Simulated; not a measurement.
[BH₂···H···SiH₂], singlet: the ladder up to RCCSDT(Q)

Geometry: a point of a hydrogen-transfer path between rigid fragments, not a stationary point.

```csv
atom,x (Å),y (Å),z (Å)
B,-2.3397,0.0401,0.0000
H,-2.9364,1.0737,0.0000
H,-2.9364,-0.9935,0.0000
H,-0.4297,0.0401,0.0000
Si,1.0103,0.0401,0.0000
H,1.6225,-0.8342,1.0900
H,1.6225,-0.8342,-1.0900
```

Basis cc-pVDZ. Correlated methods freeze the noble-gas cores, which leaves 12 electrons in 51 orbitals. R marks a restricted (for open shells ROHF) determinant, U an unrestricted one. Active spaces: frontier = (8e, 8o) about the gap; pair = (2e, 2o) about the gap.

Full CI isn't at hand for all of this; RCCSDT(Q) serves as the reference, and is uncertain by about the last step of the cluster series. The frozen core follows each run's orbitals, which can shift R against U totals by a few meV.

Unrestricted rows (U) aren't spin-pure: their determinants' ⟨S²⟩ exceeds S(S+1) by up to 0.94, so they mix in states of higher spin.

The UHF ⟨S²⟩ is 0.937 and the T1 diagnostic (RCCSD) is 0.0447. The largest doubles amplitude (RCCSD) is 0.325.

| level | E − E(RHF) (eV) |
| --- | --- |
| UHF | -1.3925 |
| RMP2 | -5.7024 |
| UMP2 | -6.0138 |
| RCCSD | -7.2268 |
| UCCSD | -7.3548 |
| RCCSD(T) | -7.5855 |
| UCCSD(T) | -7.4952 |

(1) Estimate how far RCCSDT(Q) in cc-pVDZ lies from RCCSD(T). The table doesn't fix it; the size of (T) and the diagnostics are the guide.

(1) RCCSDT(Q) in cc-pVDZ lies 8.0 kJ/mol below RCCSD(T), which is 23 % of the (T) step (-34.6 kJ/mol). T1 is raised, a doubles amplitude is large, RHF is unstable towards spin polarisation, but (T) still catches most of what CCSD lacks. The miss exceeds 1 kcal/mol.

The other levels:

| level | E − E(RCCSDT(Q)) (kJ/mol) | share of correlation (%) | wall time |
| --- | --- | --- | --- |
| CISD | 126.1 | 82.96 | 1.8 s |
| BCCD(T) | 9.6 | 98.70 | 2.6 s |
| RCCSDT | 3.0 | 99.59 | – |
| UCCSDT | 4.1 | 99.45 | – |
| UCCSDT(Q) | 0.6 | 99.92 | 1.7 min |
| CASSCF (pair space) | 594.6 | 19.64 | – |
| NEVPT2 (pair space) | 138.9 | 81.23 | 1.3 s |
| MRCISD (pair space) | 63.3 | 91.44 | – |
| MRCISD+Q (pair space) | 5.2 | 99.29 | 1.6 s |
| CASSCF (frontier space) | 476.4 | 35.61 | – |
| NEVPT2 (frontier space) | 130.2 | 82.40 | 19 s |

The correlation energy at RCCSDT(Q), counted from RHF, is -7.668 eV. That run took 23 s on 1 thread of Arm Neoverse V1, shared host.

Times hold each run's SCF and search for its determinant on a shared host, so for small cases they say little of a method's own cost; they ran on 1 thread of Arm Neoverse V1.
